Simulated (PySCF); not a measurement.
A molecule has these computed properties:

- mean static polarisability (CAM-B3LYP/def2-TZVPD, PySCF; gas phase, geometry B3LYP-D3(BJ)/def2-TZVP): 53.6 bohr³
- mean static polarisability (PBE/def2-TZVPD, PySCF; gas phase, geometry B3LYP-D3(BJ)/def2-TZVP): 57.1 bohr³
- orbital gap (PBE/def2-TZVPD, PySCF; gas phase, geometry B3LYP-D3(BJ)/def2-TZVP): 3.75 eV
- highest occupied level (CAM-B3LYP/def2-TZVPD, PySCF; gas phase, geometry B3LYP-D3(BJ)/def2-TZVP): -15.13 eV
- highest occupied level (PBE/def2-TZVPD, PySCF; gas phase, geometry B3LYP-D3(BJ)/def2-TZVP): -12.53 eV
- orbital gap (CAM-B3LYP/def2-TZVPD, PySCF; gas phase, geometry B3LYP-D3(BJ)/def2-TZVP): 7.80 eV

Q: Which substance is it?
(A) ClCrO2+ (SMILES [O]=[Cr+](=[O])[Cl])
(B) ClNa (SMILES [Na][Cl])
(C) Cl2Sn (SMILES [Cl][Sn][Cl])
(D) Cl2Y+ (SMILES [Cl][Y+][Cl])

A: D, Cl2Y+ (SMILES [Cl][Y+][Cl]). The others differ: ClNa (SMILES [Na][Cl]) has highest occupied level -5.27 eV (PBE/def2-TZVPD, PySCF; gas phase, geometry PBE-D3(BJ)/def2-TZVPD) and highest occupied level -7.93 eV (CAM-B3LYP/def2-TZVPD, PySCF; gas phase, geometry B3LYP-D3(BJ)/def2-TZVPD); ClCrO2+ (SMILES [O]=[Cr+](=[O])[Cl]) has orbital gap 1.58 eV (PBE/def2-TZVPD, PySCF; gas phase, geometry B3LYP-D3(BJ)/def2-SVP) and mean static polarisability 44.1 bohr³ (PBE/def2-TZVPD, PySCF; gas phase, geometry B3LYP-D3(BJ)/def2-SVP); Cl2Sn (SMILES [Cl][Sn][Cl]) has highest occupied level -7.02 eV (PBE/def2-TZVPD, PySCF; gas phase, geometry PBE0-D3(BJ)/def2-TZVP) and mean static polarisability 72.8 bohr³ (PBE/def2-TZVPD, PySCF; gas phase, geometry PBE0-D3(BJ)/def2-TZVP).
